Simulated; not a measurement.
The volume per atom in a series of structures.

Cell A: Rh (fcc, Fm-3m), 1 atom in the cell; spin state with PBE: run without spin, k-point mesh 28×28×28 on the run's own vectors.
```
Rh
1.0
    0.00000     1.91597     1.91597
    1.91597     0.00000     1.91597
    1.91597     1.91597     0.00000
Rh
1
Direct
  0.00000   0.00000   0.00000
```

Cell B: Rh (diamond, Fd-3m), 2 atoms in the cell; this is a structure built by hand that this text hasn't matched to a measured one; spin state with PBE: no moments, k-point mesh 18×18×18 on the run's own vectors.
```
Rh
1.0
    0.00000     2.75821     2.75821
    2.75821     0.00000     2.75821
    2.75821     2.75821     0.00000
Rh
2
Cartesian
  0.00000   0.00000   0.00000
  1.37911   1.37911   1.37911
```

Plane-wave PAW calculations with the program, its default PAW set. Each column's cells are at rest at that level. The structures are the rest points that the relaxations reached, not proven lowest. The meshes named are those of the closing points.

Values (Å³):

| system | PBE | r2SCAN (own geometry) |
|---|---|---|
| A | 14.07 | 13.74 |
| B | 20.98 | 20.39 |

With PBE the value of B exceeds that of A by 6.91 Å³. With r2SCAN (own geometry) the value of B exceeds that of A by 6.65 Å³.
